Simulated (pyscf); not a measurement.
This saddle point was located with ωB97X-D3(BJ)/def2-SVP in PySCF.

```xyz
7

O      0.7325     1.0279    -0.0039
Al    -0.3185    -0.2336    -0.4020
Cl    -2.3535     0.0872     0.5696
Cl    -0.5217    -1.0203    -2.3292
H      1.3201     1.5166    -0.5817
Cl    -0.1920    -1.8933     1.1525
H     -1.5329    -1.0835     1.2136
```

Surface: singlet, charge 0. Lowest wavenumbers (cm⁻¹): 666i, 66, 140, 151, 185.

Problem. Name the species on either side of this saddle.

Solution. HO–Al(Cl)–Cl + HCl <-> HO–Al(Cl)–Cl + HCl, a four-centre exchange read from left to right: Al–Cl, Cl–H broken and Al–Cl, Cl–H formed. At CCSD(T)/def2-TZVPP + ΔMP2(QZVPP) it lies +1.1 kcal/mol from the left side and +1.1 kcal/mol from the right (each side as separated species at their lowest minima found). On the reactant side the descent ends in an adduct with a Al–Cl contact, 10.7 kcal/mol under the separated species and 7.7 kcal/mol under the saddle at ωB97X-D3(BJ)/def2-TZVP. On the product side the descent ends in an adduct with a Al–Cl contact, 10.7 kcal/mol under the separated species and 7.7 kcal/mol under the saddle at ωB97X-D3(BJ)/def2-TZVP. What is counted as formed (Al–Cl) is already present as a longer contact in the reactant adduct; forming that adduct is a step of its own. What is counted as broken (Al–Cl) persists as a longer contact in the product adduct; parting that adduct is a step of its own. At ωB97X-D3(BJ)/def2-TZVP the barrier from the zero used here is -3.0 kcal/mol. One saddle was located; it need not be the lowest between these sides. The CCSD(T) − MP2 part came from the unnamed code, without density fitting, on the same reference.
